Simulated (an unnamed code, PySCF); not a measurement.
Dimer: H2O (SMILES O) (first 3 atoms) with CH5N (SMILES CN); geometry from B3LYP-D3(BJ)/def2-TZVP.
(charge 0, multiplicity 1):
```xyz
10

O      0.0363     0.4871     0.4608
H     -0.3013     0.5275     1.3802
H     -0.5208    -0.1525     0.0081
C      0.3512    -0.3833     3.8232
N     -0.5836     0.6038     3.2717
H      1.3349    -0.2235     3.3823
H      0.0244    -1.3830     3.5359
H      0.4481    -0.3528     4.9143
H     -0.3037     1.5452     3.5220
H     -1.5180     0.4652     3.6374
```

Quantity: the interaction energy.

Counterpoise-corrected where a basis set is named; no monomer relaxation.

Frozen-core correlation. CBS(a, b) extrapolates the correlation energy as X⁻³ and adds the Hartree–Fock energy of set b.

Programs: unnamed code; PySCF for the dispersion terms. Values without a source in brackets are computed.

Costs are ratios of core time to PBE/def2-TZVPPD (roughly 11 s), for whole runs (searches for the state included, and forces where a run took them) on one shared machine, so rough; each difference counts from -311.3 meV (MP2/CBS(aug-cc-pVDZ, aug-cc-pVTZ) + ΔCCSD(T)/aug-cc-pVDZ, a level with limits of its own).

```
level                    basis functions  cost  difference (meV)
-----------------------  ---------------  ----  ----------------
MP2/aug-cc-pVTZ                      299  ×0.5              -0.5
SVWN5/def2-TZVPPD                    233  ×0.7            -181.9
BLYP-D3(BJ)/def2-TZVPPD              233  ×0.8             -15.5
PBE/def2-TZVPPD                      233    ×1             -11.5
PBE-D3(BJ)/def2-TZVPPD               233    ×1             -48.0
r2SCAN/def2-TZVPPD                   233    ×1             -19.5
PBE0/def2-TZVPPD                     233    ×1              -6.0
PBE0-D3(BJ)/def2-TZVPPD              233    ×1             -38.4
CAM-B3LYP/def2-TZVPPD                233    ×2              -6.6
B3LYP/def2-TZVPPD                    233    ×2              29.3
B2PLYP/def2-TZVPPD                   233    ×2              16.0
CCSD(T)/aug-cc-pVDZ                  132    ×4              33.3
```

The cheapest listed level whose difference stays within 10.8 meV: MP2/aug-cc-pVTZ (-0.5 meV, cost ×0.5).
